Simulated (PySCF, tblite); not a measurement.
C3H6S.
Numbering: `[CH3:1][C:2]([CH3:3])=[S:4]` (hydrogens: H5, H6, H7 on C1; H8, H9, H10 on C3)

Computed with GFN2-xTB (tblite), gas phase: Langevin dynamics at 600 K from the optimised GFN2-xTB geometry, time step 0.5 fs, friction 0.01 fs⁻¹, 2000 steps. Over the second half of the run the saved frames average 598 K.

Frame at 250 fs, instantaneous temperature 766 K:
```
atom  x, y, z in Å
C1     -1.519   -0.192    0.319
C2     -0.215    0.113   -0.425
C3      1.106    0.031    0.419
S4     -0.161    0.721   -1.886
H5     -2.452   -0.240   -0.280
H6     -1.708    0.702    0.953
H7     -1.522   -0.955    1.092
H8      1.683    0.962    0.209
H9      0.865   -0.119    1.469
H10     1.676   -0.931    0.151
```

Frame at 425 fs, instantaneous temperature 462 K:
```
atom  x, y, z in Å
C1     -1.363   -0.625    0.427
C2     -0.201   -0.070   -0.320
C3      1.047    0.460    0.441
S4     -0.287    0.063   -1.959
H5     -2.128   -0.967   -0.188
H6     -1.762    0.236    0.979
H7     -1.208   -1.449    1.208
H8      1.367   -0.200    1.225
H9      1.946    0.808   -0.283
H10     0.593    1.359    0.891
```

Frame at 625 fs, instantaneous temperature 715 K:
```
atom  x, y, z in Å
C1     -0.842   -1.027    0.872
C2      0.020   -0.197   -0.043
C3      1.332    0.312    0.380
S4     -0.468   -0.014   -1.528
H5     -0.394   -1.984    1.176
H6     -1.841   -1.200    0.553
H7     -0.939   -0.340    1.856
H8      1.896   -0.594    0.139
H9      1.639    1.183   -0.279
H10     1.372    0.666    1.391
```

Frame at 800 fs, instantaneous temperature 620 K:
```
atom  x, y, z in Å
C1     -1.517   -0.279    0.891
C2     -0.324    0.154    0.180
C3      0.807    0.350    1.049
S4     -0.455    0.319   -1.407
H5     -1.209   -1.154    1.543
H6     -2.219   -0.531    0.094
H7     -2.006    0.301    1.722
H8      1.102   -0.572    1.524
H9      1.557    0.947    0.345
H10     0.552    0.999    1.897
```

Frame at 1000 fs, instantaneous temperature 540 K:
```
atom  x, y, z in Å
C1     -2.601    0.455    0.370
C2     -1.154    0.546   -0.080
C3     -0.260    1.367    0.872
S4     -0.666   -0.254   -1.441
H5     -3.250    0.248   -0.431
H6     -2.787    1.490    0.688
H7     -2.908   -0.194    1.262
H8      0.681    1.946    0.445
H9     -0.728    2.197    1.357
H10     0.208    0.773    1.685
```

**Question.** What do single points at PBE0/def2-SVPD (PySCF, gas phase, TDDFT, vertical, frozen core in the response) give on these frames?

**Answer.** 
```
t (fs)  GFN2-xTB E above start (eV)  DFT E above lowest frame (eV)  HOMO (eV)  LUMO (eV)  dipole (D)  S1 (eV)  f(S1)
   250                         0.47                           0.00      -6.33      -1.91        2.83     2.63  0.000
   425                         0.54                           0.11      -6.27      -1.99        3.08     2.50  0.000
   625                         0.54                           0.19      -6.17      -1.76        2.81     2.63  0.000
   800                         0.74                           0.36      -6.40      -1.98        3.08     2.66  0.000
  1000                         0.67                           0.20      -6.40      -2.25        3.02     2.38  0.000
```

Both levels order the frames alike by energy; measured from each level's lowest frame they differ by 0.12 eV at most. The HOMO–LUMO gap runs from 4.15 to 4.42 eV. These are instantaneous structures, not minima.

What follows is the cost of the whole dynamics run. The run took 5.2 s on Intel Xeon Platinum 8488C, one thread, no GPU, shared host with 192 logical CPUs at a one-minute load of 4.5, and the process peaked at 0.18 GiB of memory.
